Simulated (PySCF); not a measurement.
Vertical excitation energies

Species: C₄H₈NP.
Cartesian coordinates in Å at the GFN2-xTB level; atoms count from 1:
```
atom  x, y, z in Å
C1     2.044   -0.496    0.327
C2     0.726   -0.146   -0.223
C3    -0.544   -0.455   -0.322
C4    -1.623   -1.384    0.045
P5    -0.163    1.074   -1.273
N6    -0.550    2.275   -0.072
H7     2.402    0.304    0.975
H8     2.766   -0.624   -0.479
H9     1.981   -1.419    0.903
H10   -2.405   -0.849    0.583
H11   -1.238   -2.183    0.678
H12   -2.068   -1.817   -0.850
H13   -1.458    2.692   -0.247
H14    0.131    3.028   -0.067
```

Method used: PySCF, TDDFT B3LYP/def2-SVPD, vertical, gas phase, core orbitals frozen in the response.

Question: What does the calculation give for the low-lying excited states?

Answer: 

```json
{"state": "S1", "E (eV)": "5.08", "λ (nm)": "244.0", "f": "0.0005", "|μ| (D)": "0.15", "main configurations (H = HOMO, L = LUMO)": "H→L (91%)"}
{"state": "S2", "E (eV)": "5.42", "λ (nm)": "228.6", "f": "0.011", "|μ| (D)": "0.73", "main configurations (H = HOMO, L = LUMO)": "H→L+1 (86%)"}
{"state": "S3", "E (eV)": "5.52", "λ (nm)": "224.7", "f": "0.010", "|μ| (D)": "0.69", "main configurations (H = HOMO, L = LUMO)": "H→L+2 (90%)"}
{"state": "S4", "E (eV)": "5.87", "λ (nm)": "211.3", "f": "0.032", "|μ| (D)": "1.21", "main configurations (H = HOMO, L = LUMO)": "H→L+3 (84%)"}
{"state": "S5", "E (eV)": "6.06", "λ (nm)": "204.7", "f": "0.012", "|μ| (D)": "0.73", "main configurations (H = HOMO, L = LUMO)": "H-2→L (72%), H-1→L (10%)"}
{"state": "S6", "E (eV)": "6.30", "λ (nm)": "196.7", "f": "0.0017", "|μ| (D)": "0.27", "main configurations (H = HOMO, L = LUMO)": "H-1→L+2 (75%), H-1→L (14%)"}
{"state": "S7", "E (eV)": "6.38", "λ (nm)": "194.3", "f": "0.0055", "|μ| (D)": "0.48", "main configurations (H = HOMO, L = LUMO)": "H→L+4 (93%)"}
{"state": "S8", "E (eV)": "6.40", "λ (nm)": "193.7", "f": "0.018", "|μ| (D)": "0.85", "main configurations (H = HOMO, L = LUMO)": "H-1→L+1 (79%), H-1→L (9%)"}
```

Triplets (Tamm–Dancoff): T1 4.53 eV, H→L (48%), H-1→L (31%); T2 4.67 eV, H→L+2 (77%), H→L (15%); T3 5.02 eV, H→L+3 (48%), H→L+1 (42%).

The lowest singlet comes at 244 nm (490 kJ/mol) in the ultraviolet; it is dark (f under 0.0005); its leading configuration is HOMO→LUMO (91%). The strongest level in the table is S4 at 5.87 eV (211 nm, f = 0.032). Löwdin shares by element: HOMO phosphorus 40%, nitrogen 31%, carbon 20% or more; LUMO (one of a set within 0.03 eV) carbon 63% or more, phosphorus 12% (atoms not listed hold the other 26%). Of the 8 states listed, 5 reach f = 0.01 and 1 stays under 0.0005. Orbital energies (eV): HOMO-3 -8.68, HOMO-2 -7.07, HOMO-1 -6.96, HOMO -5.93, LUMO 0.30, LUMO+1 0.32, LUMO+2 0.58. The oscillator strengths of these states sum to 0.091; summed over the whole spectrum of an exact calculation they would give the number of electrons, 54 (Thomas–Reiche–Kuhn). Only the lowest 8 singlets were computed, as vertical energies without vibronic structure.

One conformer stands for the species.

Cost: the TDDFT B3LYP/def2-SVPD run behind this (14 atoms in its input) took 1.9 min on one thread (processor not recorded).
